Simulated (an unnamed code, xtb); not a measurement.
**Loss of CH4: C3H5F → C2HF + CH4**

Species: C3H5F `FC1CC1`, singlet; C2HF (fluoroacetylene) `C#CF`, singlet; CH4 (methane) `C`, singlet. 

Shapes, held fixed at every level: PBE0-D4/def2-TZVP. Programs: unnamed code, xtb 6.7.1. The zero-point and thermal change to 298 K, harmonic and unscaled (PBE0-D4/def2-TZVP), is -14.0 kJ/mol.

(1) Estimate ΔH(298 K) of this reaction.

Answers

(1) The highest level, CCSD(T)/CBS estimate, gives ΔH(298 K) = +162.2 kJ/mol; the levels span +157.1 to +194.7. The column of differences is taken from that level and isn't an error. No measured value is set beside it here. The CBS estimate extrapolates MP2 from def2-TZVPP and def2-QZVPP and adds CCSD(T) − MP2 in the triple-zeta set, cores frozen.

| level | kind | ΔH(298 K) (kJ/mol) | less CCSD(T)/CBS estimate |
| --- | --- | --- | --- |
| GFN1-xTB | semi-empirical | +157.1 | -5.1 |
| BHLYP-D4/def2-TZVPP | global hybrid | +172.9 | +10.7 |
| r2SCAN0-D4/def2-TZVPP | global hybrid | +194.7 | +32.5 |
| wB97M-V/def2-TZVPP | range-separated hybrid | +173.5 | +11.3 |
| wB97X-V/def2-TZVPP | range-separated hybrid | +190.0 | +27.8 |
| MP2/def2-TZVPP | perturbation theory | +165.2 | +3.0 |
| CCSD/def2-SVP | coupled cluster or CI | +167.7 | +5.5 |
| CCSD(T)/def2-TZVPP | coupled cluster or CI | +161.1 | -1.1 |
| CCSD(T)/CBS estimate | coupled cluster or CI | +162.2 | 0.0 |

Hardware: 31 of the runs behind this needed 1 to 2 threads of various AMD EPYC, Arm Neoverse and Intel Xeon processors (where recorded). The unnamed code was a development build.
